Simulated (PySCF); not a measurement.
**Question.** Write Cartesian coordinates for `C=C/C=C/C` as optimised with GFN2-xTB.

**Answer.** 
```xyz
13
C5H8 angstrom
C     -2.5875    0.5494    0.2069
C     -1.5137   -0.1472   -0.1510
C     -0.1650    0.1941    0.2382
C      0.9105   -0.5049   -0.1207
C      2.3077   -0.1708    0.2714
H     -3.5805    0.2682   -0.0996
H     -2.5092    1.4311    0.8222
H     -1.6208   -1.0288   -0.7702
H     -0.0536    1.0747    0.8582
H      0.7964   -1.3853   -0.7411
H      2.3375    0.7221    0.8909
H      2.7541   -0.9981    0.8240
H      2.9197   -0.0039   -0.6154
```

Orientation and origin are arbitrary. Atoms count from 1 in this order. The C–C distances run from 1.329 Å (C1=C2, drawn double) to 1.489 Å (C4–C5, drawn single), a spread of 0.160 Å. The 5 heavy atoms lie in one plane (0.000 Å rms). Of the pairs four or more bonds apart, H9···H11 is among the closest relative to their van der Waals radii: 2.42 Å, 101 % of the sum of Bondi's values.

Bonds between heavy atoms (Å): C1=C2 1.329, C2–C3 1.445, C3=C4 1.332, C4–C5 1.489.

Computed geometry: GFN2-xTB, gas phase.

Point group: Cs (every atom within 0.08 Å of its image). Stationary, but not proved a minimum. One conformer, not necessarily the lowest (C1–C2–C3–C4 180°).

Run time: the B3LYP/pcJ-1 indirect spin-spin coupling run behind this (13 atoms in its input) needed 22 s (wall time) on one thread (processor not recorded).
